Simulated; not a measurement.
**Counterpoise correction, worked out**

The pair of NH4⁺ (SMILES [NH4+], atoms 1–5) and OCS (SMILES O=C=S, atoms 6–8), both closed shells, in one local arrangement (a lower one may exist), relaxed at PBE0-D4/def2-TZVP:

```xyz
8
angstrom
N 0.0105 0.0082 -1.4233
H 0.9549 0.3968 -1.4567
H -0.2689 -0.1614 -0.4298
H -0.0095 -0.8743 -1.9382
H -0.6418 0.6668 -1.8536
O 0.9338 0.5531 3.0272
C 0.0934 0.0526 2.4374
S -1.0724 -0.6419 1.6371
```

Computed with an electronic-structure code (basis: def2-TZVPPD); correlated methods freeze the cores.

CCSD(T) total energies in eV:

| system | geometry | basis functions | energy |
| --- | --- | --- | --- |
| pair | pair | all | -15449.21088 |
| NH4⁺ | as in the pair | all (partner as ghosts) | -1546.06072 |
| OCS | as in the pair | all (partner as ghosts) | -13902.88849 |
| NH4⁺ | as in the pair | its own | -1546.05761 |
| OCS | as in the pair | its own | -13902.86736 |
| NH4⁺ | free (PBE0-D4 minimum) | its own | -1546.06873 |
| OCS | free (PBE0-D4 minimum) | its own | -13902.87919 |

Task: Work out the interaction energy with and without the counterpoise correction, the superposition error, and the binding energy from the relaxed fragments.

Result: Without correction: -15449.21088 − (-1546.05761) − (-13902.86736) = -0.28591 eV.
With correction (each fragment in the whole basis): -15449.21088 − (-1546.06072) − (-13902.88849) = -0.26167 eV = -6.03 kcal/mol.
The superposition error is the difference, 0.02424 eV, 8 % of the uncorrected value: each fragment borrows its partner's functions.
Deformation from the free shapes: 0.01112 eV for NH4⁺ and 0.01183 eV for OCS.
Binding energy from relaxed fragments: -0.26167 + 0.01112 + 0.01183 = -0.23872 eV = -5.51 kcal/mol (electronic, without zero-point energy; negative means bound). For comparison, the corrected interaction energy by CCSD(T) at an estimated basis limit (MP2 extrapolated from triple and quadruple zeta, plus CCSD(T) − MP2 in triple zeta) is -0.282 eV; triple zeta with the correction binds less.

The T1 diagnostic stays at or below 0.020.

For scale, one of the runs: CCSD(T)/def2-TZVPPD, 233 basis functions, launched by `dft run in.yaml --threads 4 --pin off --events-out ev --progress --plain --max-ram 9574MiB`. Hardware: 4 CPU threads of an Intel Xeon Platinum 8488C, shared host. Wall time 39 s; peak host memory 4.2 GiB.
